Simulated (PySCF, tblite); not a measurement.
A complex of bromide and 4 × ammonia

A gas-phase complex of bromide and 4 × ammonia; charge -1, singlet. The structure comes from a short search (6 tight-binding starts) and was relaxed by PBE0-D3(BJ)/def2-SVPD; another way of binding may lie lower. No frequency run checks that it is a minimum.

Parts: 1 = bromide ([Br-]), atoms 1, charge -1; 2 = ammonia (N), atoms 2–5; 3 = ammonia (N), atoms 6–9; 4 = ammonia (N), atoms 10–13; 5 = ammonia (N), atoms 14–17.

```xyz
17

Br    0.016   -0.734   -0.487
N    -2.523    0.576    1.546
H    -2.090    1.295    2.119
H    -2.816   -0.157    2.187
H    -1.759    0.171    0.985
N    -2.416    1.687   -1.527
H    -2.826    1.622   -0.595
H    -1.652    1.001   -1.501
H    -1.973    2.599   -1.586
N    -3.565   -1.469   -0.960
H    -2.557   -1.633   -0.889
H    -3.665   -0.918   -1.810
H    -3.751   -0.803   -0.210
N    -4.609    0.931   -3.602
H    -4.161    0.262   -4.224
H    -3.877    1.246   -2.948
H    -5.273    0.393   -3.050
```
Atom numbers follow the order of the file, from 1.

| contact | kind (by geometry) | distance (Å) | angle (°) |
| --- | --- | --- | --- |
| H16···N6 | hydrogen bond | 2.085 | 174 |
| H5···Br1 | hydrogen bond | 2.476 | 176 |
| H8···Br1 | hydrogen bond | 2.611 | 158 |
| H11···Br1 | hydrogen bond | 2.754 | 151 |

Interaction energies are complex less parts, with the parts frozen as they stand in it; counterpoise-corrected, in kcal/mol (PySCF).

Give the interaction energy at each level run.


```
                 level  interaction  superposition error removed
wB97M-D3(BJ)/def2-SVPD       -30.94                        -4.09
 PBE0-D3(BJ)/def2-SVPD       -32.20                        -3.89
```

What holds them together? Decompose the wB97M-D3(BJ)/def2-SVPD energy: frozen parts, their antisymmetrised product, then relaxation.

electrostatic -42.3, Pauli repulsion +33.2, orbital relaxation -19.8, dispersion correction -6.1 kcal/mol, which sum to the value before the counterpoise correction; the Pauli term holds the exchange-correlation of the frozen density too. Of the attraction, 62 % is electrostatic, 29 % is orbital relaxation, 9 % is dispersion correction.

The orbital term holds the superposition error of 4.1 kcal/mol.

The parts were also relaxed and run alone, at the levels used for the complex: shieldings by PBE0/aug-pcSseg-1; core levels by delta-SCF with SCAN, aug-pcX-2 on the ionised atom and aug-pcseg-1 elsewhere, spin-free X2C.

How do these values change when the complex forms?


| property | alone | in the complex | change |
| --- | --- | --- | --- |
| N14–H16 bond (Å) | 1.016 | 1.031 | +0.016 |
| shielding of H16 (ppm) | 31.35 | 26.20 | -5.15 |
| shielding of N6 (ppm) | 258.5 | 235.4 | -23.1 |
| shielding of H5 (ppm) | 31.35 | 26.69 | -4.65 |
| shielding of Br1 (ppm) | 3126.9 | 2939.4 | -187.5 |
| N2 1s core level (eV) | 405.54 | 401.37 | -4.16 |
| N6 1s core level (eV) | 405.54 | 401.00 | -4.54 |
| N14 1s core level (eV) | 405.54 | 401.43 | -4.10 |

Shieldings and excitations lack spin-orbit coupling, which matters at and next to atoms heavier than Zn.

Cost: 5 timed runs behind this (inputs of 17 atoms) took 20 to 76 s of wall time each (median 37 s), on one thread of Intel Xeon 6975P-C. For example: PBE0/aug-pcSseg-1 NMR shielding in PySCF, 36 s. The hosts were shared with other jobs, which can slow a run.
